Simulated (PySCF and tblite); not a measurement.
Values are calculated unless marked as measured or tabulated.
System: C₄H₆O₂, numbered as in [CH3:1]/[C:2]([OH:3])=[CH:4]/[CH:5]=[O:6].

Motion: rotation about the C2–O3 bond (torsion C1–C2–O3–H from 180° to 360°, rising). GFN2-xTB gives an electronic barrier of 8.0 kcal/mol and a reaction energy of 1.4 kcal/mol.

What does PBE0/pcSseg-1 + D3(BJ) give on PBE0-D3(BJ)/def2-SVP geometries?

A barrier of 6.7 kcal/mol, 1.3 below the tight-binding barrier (from unrounded values), a reaction energy of 1.4 kcal/mol and, with GFN2-xTB thermal terms, ΔG‡(298 K) = 6.0 kcal/mol and k = 4.9×10⁸ s⁻¹ (2 equivalent paths).

And the level of the geometries itself, PBE0-D3(BJ)/def2-SVP?

7.4 kcal/mol.

Programs: tblite and PySCF.

The run behind this (12 atoms in its input) took 2.5 min on one thread of Intel Xeon Platinum 8488C, with a peak memory of 0.64 GiB. The host was shared with other jobs, which can slow a run.
